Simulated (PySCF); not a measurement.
# CH3N (SMILES C=N): PBE0/STO-3G

What is the vertical ionisation energy of CH3N at PBE0/STO-3G? 

The calculation is run with PySCF 2.14.0.

7 further runs of the same task are left out: 7 set aside as unsound or not needed.

**1. The system as given**

CH3N has 5 atoms, charge 0, and is taken as a singlet. As SMILES, `C=N`. Geometry: relaxed at PBE0-D4/def2-TZVP.

Bond lengths: C1–N2 1.261 Å, C1–H3 1.096 Å, C1–H4 1.092 Å, N2–H5 1.021 Å. Angles: C1–N2–H5 111.0°, N2–C1–H3 124.9°, N2–C1–H4 118.8°, H3–C1–H4 116.3°.

**2. A single-point energy at PBE0/STO-3G**

Contents of calc.py:

```python
from pyscf import gto, dft

mol = gto.M(
    atom='''
C     -0.037200    -0.386500     0.038000
N      0.623200     0.654300    -0.225900
H     -1.090200    -0.400600     0.342700
H      0.457500    -1.356900    -0.036200
H      0.046700     1.489800    -0.118600
''',
    spin=0,
    basis='sto-3g',
    verbose=3,
    max_memory=1860,
)

ks = dft.RKS(mol, xc='pbe0')
ks.conv_tol = 1e-10
ks.grids.level = 5
ks.kernel()
if not ks.converged:
    ks = ks.newton().run(ks.mo_coeff, ks.mo_occ)

etot = ks.e_tot
print('E = %.10f Eh' % etot)
```

Launch:

```sh
$ OMP_NUM_THREADS=1 python calc.py
```

The log of the run:

```text
converged SCF energy = -93.295460911101
E = -93.2954609111 Eh
```

It took 1.6 s on 1 thread of Intel Xeon Platinum 8488C (Sapphire Rapids), shared host; peak memory 0.17 GiB.

**3. The doublet cation at the same level**

Contents of calc.py:

```python
from pyscf import gto, dft

system = gto.Mole()
system.atom = '''
C     -0.037200    -0.386500     0.038000
N      0.623200     0.654300    -0.225900
H     -1.090200    -0.400600     0.342700
H      0.457500    -1.356900    -0.036200
H      0.046700     1.489800    -0.118600
'''
system.spin = 1
system.basis = 'sto-3g'
system.charge = 1
system.max_memory = 1860
system.verbose = 3
system.build()

mf = dft.UKS(system)
mf.xc = 'pbe0'
mf.conv_tol = 1e-10
mf.grids.level = 5
mf.kernel()
if not mf.converged:
    mf = mf.newton().run(mf.mo_coeff, mf.mo_occ)

e_tot = mf.e_tot
print(f'total energy: {e_tot:.8f} hartree')
```

Launch:

```sh
$ OMP_NUM_THREADS=1 python calc.py
```

The log of the run:

```text
converged SCF energy = -92.9623098924983  <S^2> = 0.76716924  2S+1 = 2.0170962
total energy: -92.96230989 hartree
```

It took 2.8 s on 1 thread of Intel Xeon Platinum 8488C (Sapphire Rapids), shared host; peak memory 0.18 GiB.

**4. Outcome**

At PBE0/STO-3G:

```
                                          quantity         value
                        singlet CH3N: total energy  -93.29546 Eh
                       singlet CH3N: dipole moment        1.77 D
                         singlet CH3N: HOMO energy      -5.26 eV
                         singlet CH3N: LUMO energy       2.76 eV
                       singlet CH3N: HOMO–LUMO gap       8.03 eV
                      doublet cation: total energy  -92.96231 Eh
doublet cation: HOMO energy (highest over α and β)     -18.46 eV
 doublet cation: LUMO energy (lowest over α and β)     -12.60 eV
                              doublet cation: ⟨S²⟩         0.767
vertical ionisation energy (to the doublet cation)      9.066 eV
```

What this shows: Removing an electron at fixed nuclei costs 9.07 eV (875 kJ/mol). −ε(HOMO) before ionisation, 5.26 eV, is 3.80 eV below this ionisation energy. In a minimal basis such a difference can be off by several eV, whatever the method. Mulliken charges (singlet CH3N) run from -0.29 on N2 to +0.18 on H5; they depend strongly on the basis. Mulliken charges (doublet cation) run from +0.02 on N2 to +0.38 on H5.
